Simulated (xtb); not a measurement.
xtb input (GFN-FF):

```bash
xtb mol.xyz --gfnff --opt tight --chrg 0 --uhf 0
```
mol.xyz:
```
6

C     -0.00042255    -0.00054284     0.66960135
C      0.00042255     0.00054284    -0.66960135
Cl     0.00445506     1.45010322     1.59085632
Cl    -0.00646139    -1.45268069     1.58849617
Cl    -0.00445506    -1.45010322    -1.59085632
Cl     0.00646139     1.45268069    -1.58849617
```

Output:

```
           -------------------------------------------------
          |                Calculation Setup                |
           -------------------------------------------------

          ==================== Thresholds ====================
          CN  :   150.00000
          rep :   500.00000
          disp:  2500.00000
          HB1 :   250.00000
          HB2 :   450.00000

          Pauling EN used:
          Z : 6  EN :  2.55
          Z :17  EN :  3.16
          electric field strengths (au): 0.000

           -------------------------------------------------
          |           Force Field Initialization            |
           -------------------------------------------------

          distances ...
          ----------------------------------------
          generating topology and atomic info file ...
          pair mat ...
          computing topology distances matrix with Floyd-Warshall algo ...
          making topology EEQ charges ...
          #fragments for EEQ constrain: 1
          ----------------------------------------
          generating topology and atomic info file ...
          pair mat ...
          computing topology distances matrix with Floyd-Warshall algo ...
          making topology EEQ charges ...
          #fragments for EEQ constrain: 1
          rings ...
          # BATM   8
          # H in HB   0
          doing iterative Hueckel for 1 subsystem(s) ...

  atom   neighbors  erfCN metchar sp-hybrid imet pi  qest     coordinates
    1  C       3    2.86   0.00         2    0    1   0.056   -0.000799   -0.001026    1.265363
    2  C       3    2.86   0.00         2    0    1   0.056    0.000799    0.001026   -1.265363
    3  Cl      1    1.18   0.00         0    0    1  -0.028    0.008419    2.740298    3.006283
    4  Cl      1    1.18   0.00         0    0    1  -0.028   -0.012210   -2.745169    3.001823
    5  Cl      1    1.18   0.00         0    0    1  -0.028   -0.008419   -2.740298   -3.006283
    6  Cl      1    1.18   0.00         0    0    1  -0.028    0.012210    2.745169   -3.001823

          #atoms :   6
          #bonds :   5
          #angl  :   6
          #tors  :   6
          #nmol  :   1
          #optfrag :   1
           -------------------------------------------------
          |                   G F N - F F                   |
          |          A general generic force-field          |
          |                  Version 1.0.3                  |
           -------------------------------------------------
          Number of HB bonds (bound hydrogen)     0
          Number of HB bonds (unbound hydrogen)   0
          Number of XB bonds                      0
[...]
 total RMSD          :         0.1118534 a0        0.0592 Å
 total power (kW/mol):        -1.0258928 (step)-4166.3331 (real)
------------------------------------------------------------------------

 ANCopt (total)                0 d,  0 h,  0 min,  0.002 sec
 optimizer setup                ...        0 min,  0.000 sec (  9.628%)
 model hessian                  ...        0 min,  0.000 sec ( 13.820%)
 ANC generation                 ...        0 min,  0.000 sec (  8.831%)
 coordinate transformation      ...        0 min,  0.000 sec (  2.289%)
 single point calculation       ...        0 min,  0.000 sec ( 18.866%)
 optimization log               ...        0 min,  0.000 sec ( 11.786%)
 hessian update                 ...        0 min,  0.000 sec (  0.998%)
 rational function              ...        0 min,  0.000 sec ( 18.483%)

================
 final structure:
================
6
 xtb: 6.7.1
C           -0.00041967823631       -0.00053914832468        0.66504795473367
C            0.00041967823616        0.00053914828635       -0.66504795473370
Cl           0.00469558533290        1.50645757784968        1.54537016460810
Cl          -0.00664444879186       -1.50896122520022        1.54291843719518
Cl          -0.00469558533284       -1.50645757783054       -1.54537016458142
Cl           0.00664444879195        1.50896122521941       -1.54291843722184

 Bond Distances (Angstroems)
 ---------------------------
C1-C2=1.3301         C1-Cl3=1.7453        C1-Cl4=1.7453        C2-C1=1.3301         C2-Cl5=1.7453        C2-Cl6=1.7453
Cl3-C1=1.7453        Cl4-C1=1.7453        Cl5-C2=1.7453        Cl6-C2=1.7453
 C  C  Rav=1.3301 sigma=0.0000  Rmin=1.3301  Rmax=1.3301     1
 Cl C  Rav=1.7453 sigma=0.0000  Rmin=1.7453  Rmax=1.7453     4

 selected bond angles (degree)
 --------------------
Cl3-C1-C2=120.24               Cl4-C1-C2=120.24               Cl4-C1-Cl3=119.51              Cl5-C2-C1=120.24
Cl6-C2-C1=120.24               Cl6-C2-Cl5=119.51

 selected dihedral angles (degree)
 ---------------------------------
Cl5-C2-C1-Cl3=180.00          Cl5-C2-C1-Cl4=  0.00          Cl6-C2-C1-Cl3=  0.00          Cl6-C2-C1-Cl4=180.00
           -------------------------------------------------
          |                Final Singlepoint                |
           -------------------------------------------------
         :::::::::::::::::::::::::::::::::::::::::::::::::::::
         ::                     SUMMARY                     ::
         :::::::::::::::::::::::::::::::::::::::::::::::::::::
         :: total energy              -0.604232598882 Eh    ::
         :: gradient norm              0.000087228330 Eh/a0 ::
         ::.................................................::
         :: bond energy               -0.626545027510 Eh    ::
         :: angle energy               0.000020621241 Eh    ::
         :: torsion energy             0.000000000000 Eh    ::
         :: repulsion energy           0.030912273410 Eh    ::
         :: electrostat energy        -0.002306662786 Eh    ::
         :: dispersion energy         -0.005181085304 Eh    ::
         :: HB energy                  0.000000000000 Eh    ::
         :: XB energy                  0.000000000000 Eh    ::
         :: bonded atm energy         -0.001132717934 Eh    ::
         :: external energy            0.000000000000 Eh    ::
         :: add. restraining           0.000000000000 Eh    ::
         :: total charge              -0.000000000000 e     ::
         :::::::::::::::::::::::::::::::::::::::::::::::::::::

           -------------------------------------------------
          |                Property Printout                |
           -------------------------------------------------

molecular dipole:
                 x           y           z       tot (Debye)
 q only:        0.000       0.000       0.000       0.000
           -------------------------------------------------
          |                Geometry Summary                 |
           -------------------------------------------------

      molecular mass/u    :      165.8332221
   center of mass at/Å    :        0.0000000       0.0000000       0.0000000
  moments of inertia/u·Å² :        0.3223695E+03   0.3487582E+03   0.6711277E+03
rotational constants/cm⁻¹ :        0.5229288E-01   0.4833616E-01   0.2511837E-01

 * 5 selected distances

     #   Z          #   Z                                           value/Å
     1   6 C        2   6 C                                       1.3300967 (min)
     1   6 C        3  17 Cl                                      1.7452888
     1   6 C        4  17 Cl                                      1.7452888
     2   6 C        5  17 Cl                                      1.7452888
     2   6 C        6  17 Cl                                      1.7452888 (max)

 * 2 distinct bonds (by element types)

   Z      Z             #   av. dist./Å        max./Å        min./Å
   6 C    6 C           1     1.3300967     1.3300967     1.3300967
   6 C   17 Cl          4     1.7452888     1.7452888     1.7452888

optimized geometry written to: xtbopt.xyz

           -------------------------------------------------
          | TOTAL ENERGY               -0.604232598882 Eh   |
          | GRADIENT NORM               0.000087228330 Eh/α |
           -------------------------------------------------
########################################################################
Note: The following floating-point exceptions are signalling: IEEE_UNDERFLOW_FLAG IEEE_DENORMAL
normal termination of xtb
[WARNING] Runtime exception occurred
-1- gfnff_setup: Could not read topology file.
########################################################################

------------------------------------------------------------------------
------------------------------------------------------------------------
 total:
 SCF:
 ANC optimizer:
```
